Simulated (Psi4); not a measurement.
**CH5Si (SMILES C[SiH2]): UMP2/def2-TZVP (density fitting, density fitting for correlation, sweep point 3)**

Aim: the vertical ionisation energy of CH5Si at UMP2/def2-TZVP (density fitting, density fitting for correlation, sweep point 3), from 2 runs. The job is set up through a Python script.

The results are computed with Psi4 1.11.

**1. The molecule**

CH5Si has 7 atoms, charge 0, and is taken as a doublet. As SMILES, `C[SiH2]`. The coordinates come from a PBE0-D4/def2-TZVP relaxation.

Bond lengths: C1–Si2 1.875 Å, C1–H3 1.094 Å, C1–H4 1.092 Å, C1–H5 1.092 Å, Si2–H6 1.491 Å, Si2–H7 1.490 Å. Angles: C1–Si2–H6 111.8°, C1–Si2–H7 111.8°, Si2–C1–H3 110.5°, Si2–C1–H4 110.8°, Si2–C1–H5 110.8°, H6–Si2–H7 109.5°, H3–C1–H4 108.1°, H3–C1–H5 108.2°, H4–C1–H5 108.3°.

**2. The energy at UMP2/def2-TZVP (density fitting, density fitting for correlation, sweep point 3)**

File run.py:

```python
import psi4

psi4.set_memory(1600000000)
psi4.set_num_threads(1)
psi4.core.set_output_file('psi4.out', False)

m = psi4.geometry("""
0 2
C     -0.23168042    -1.51782802     0.17990193
Si     0.33296974     1.95548859     0.59337400
H     -0.38701591    -1.99347209    -1.82660927
H      1.32129651    -2.61405815     0.98171272
H     -1.97873223    -2.09324963     1.11399355
H     -1.79807441     3.48919032    -0.42651119
H      2.74123672     2.77411795    -0.61605072
units bohr
symmetry c1
""")

psi4.set_options({
    'reference': 'uhf',
    'puream': True,
    'scf_type': 'df',
    'num_frozen_docc': 6,
    'maxiter': 150,
})

E = psi4.energy('mp2/def2-TZVP')
print('E =', round(E, 9))
```

Started as:

```console
$ python run.py
```

psi4.out:

```text
[...]
  Running in c1 symmetry.
[...]
  Nuclear repulsion =   55.683077169544077
[...]
  Multiplicity = 2
[...]
  Nalpha       = 13
  Nbeta        = 12
[...]
    Number of basis functions: 98
[...]
   @DF-UHF iter   1:  -329.60730936997015   -5.78467e-01   3.85524e-03 ADIIS/DIIS
[...]
   @DF-UHF iter  13:  -329.69740496204179   -5.51381e-12   4.70753e-09 DIIS
[...]
   @S^2 Observed:                7.541351011E-01
[...]
    Orbital Energies [Eh]
    ---------------------
    Alpha Occupied:
       1A    -68.772541     2A    -11.214267     3A     -6.123404
       4A     -4.236458     5A     -4.226487     6A     -4.226293
       7A     -0.953392     8A     -0.692347     9A     -0.568473
      10A     -0.567376    11A     -0.473567    12A     -0.462522
      13A     -0.320566
    Alpha Virtual:
      14A      0.115733    15A      0.158587    16A      0.171669
      17A      0.189531    18A      0.211448    19A      0.216851
      20A      0.289657    21A      0.292890    22A      0.305620
      23A      0.317606    24A      0.318607    25A      0.328982
[...]
  @DF-UHF Final Energy:  -329.69740496204179
   => Energetics <=
    Nuclear Repulsion Energy =             55.6830771695440774
    One-Electron Energy =                -565.5277425259017718
    Two-Electron Energy =                 180.1472603943159356
    Total Energy =                       -329.6974049620417873
  UHF NO Occupations:
  HONO-2 :   11  A 1.9998278
  HONO-1 :   12  A 1.9983481
[...]
 Multipole Moments:
 ------------------------------------------------------------------------------------
     Multipole            Electronic (a.u.)      Nuclear  (a.u.)        Total (a.u.)
 ------------------------------------------------------------------------------------
 L = 1.  Multiply by 2.5417464519 to convert [e a0] to [Debye]
 Dipole X            :          0.3512559           -0.4025338           -0.0512780
 Dipole Y            :          1.8702319           -2.1903070           -0.3200751
 Dipole Z            :          1.3483766           -1.3721925           -0.0238160
 Magnitude           :                                                    0.3250304
[...]
```

The script printed:

```text
E = -329.9735777
```

It took 1.6 s on 1 thread of AMD EPYC 9B45 (Zen 5), shared host; peak memory 0.22 GiB.

**3. The singlet cation, same level**

File ch5si.py:

```python
import psi4

psi4.set_memory('1600 MB')
psi4.set_num_threads(1)
psi4.core.set_output_file('ch5si.out', False)

geom = psi4.geometry("""
1 1
C     -0.23168042    -1.51782802     0.17990193
Si     0.33296974     1.95548859     0.59337400
H     -0.38701591    -1.99347209    -1.82660927
H      1.32129651    -2.61405815     0.98171272
H     -1.97873223    -2.09324963     1.11399355
H     -1.79807441     3.48919032    -0.42651119
H      2.74123672     2.77411795    -0.61605072
units au
symmetry c1
""")

psi4.set_options({
    'basis': 'def2-TZVP',
    'puream': True,
    'scf_type': 'df',
    'num_frozen_docc': 6,
})

E, wfn = psi4.energy("mp2", return_wfn=True)
print(f'total energy {E:.8f} hartree = {E * 27.211386:.5f} eV')
```

Started as:

```console
$ python ch5si.py
```

ch5si.out:

```text
[...]
  Running in c1 symmetry.
[...]
  Nuclear repulsion =   55.683077169544077
[...]
  Multiplicity = 1
[...]
  Nalpha       = 12
  Nbeta        = 12
[...]
    Number of basis functions: 98
[...]
   @DF-RHF iter   1:  -329.31772057594213   -2.88878e-01   3.78958e-03 ADIIS/DIIS
[...]
   @DF-RHF iter  11:  -329.40948952716548   -1.90994e-11   5.94249e-09 DIIS
[...]
    Orbital Energies [Eh]
    ---------------------
    Doubly Occupied:
       1A    -69.090369     2A    -11.438502     3A     -6.435959
       4A     -4.541781     5A     -4.539226     6A     -4.538929
       7A     -1.171850     8A     -0.925001     9A     -0.785245
      10A     -0.775134    11A     -0.717557    12A     -0.695432
[...]
  @DF-RHF Final Energy:  -329.40948952716548
   => Energetics <=
    Nuclear Repulsion Energy =             55.6830771695440774
    One-Electron Energy =                -558.8751657605484979
    Two-Electron Energy =                 173.7825990638389442
    Total Energy =                       -329.4094895271655332
[...]
 Multipole Moments:
 ------------------------------------------------------------------------------------
     Multipole            Electronic (a.u.)      Nuclear  (a.u.)        Total (a.u.)
 ------------------------------------------------------------------------------------
 L = 1.  Multiply by 2.5417464519 to convert [e a0] to [Debye]
 Dipole X            :          0.5037793           -0.4025338            0.1012454
 Dipole Y            :          2.7063214           -2.1903070            0.5160144
 Dipole Z            :          1.8464964           -1.3721925            0.4743038
 Magnitude           :                                                    0.7081565
[...]
```

Standard output:

```text
total energy -329.67638794 hartree = -8970.95145 eV
```

Run time: 1.5 s. Hardware: 1 thread of AMD EPYC 9B45 (Zen 5), shared host; peak memory 0.22 GiB.

**4. What came out**

At UMP2/def2-TZVP (density fitting, density fitting for correlation, sweep point 3), 6 core orbitals frozen:

| quantity | value |
| --- | --- |
| doublet CH5Si: total energy | -329.97358 Eh |
| doublet CH5Si: HOMO energy (Hartree–Fock orbitals) (highest over α and β) | -8.72 eV |
| doublet CH5Si: LUMO energy (Hartree–Fock orbitals) (lowest over α and β) | 1.61 eV |
| doublet CH5Si: correlation energy (6 core orbitals frozen) | -276.2 mEh |
| doublet CH5Si: ⟨S²⟩ of the reference determinant | 0.754 |
| singlet cation: total energy | -329.67639 Eh |
| singlet cation: HOMO energy (Hartree–Fock orbitals) | -18.92 eV |
| singlet cation: LUMO energy (Hartree–Fock orbitals) | -6.95 eV |
| singlet cation: HOMO–LUMO gap (Hartree–Fock orbitals) | 11.98 eV |
| singlet cation: correlation energy (6 core orbitals frozen) | -266.9 mEh |
| vertical ionisation energy (to the singlet cation) | 8.087 eV |

What this shows: The vertical ionisation energy comes to 8.09 eV (186 kcal/mol). 
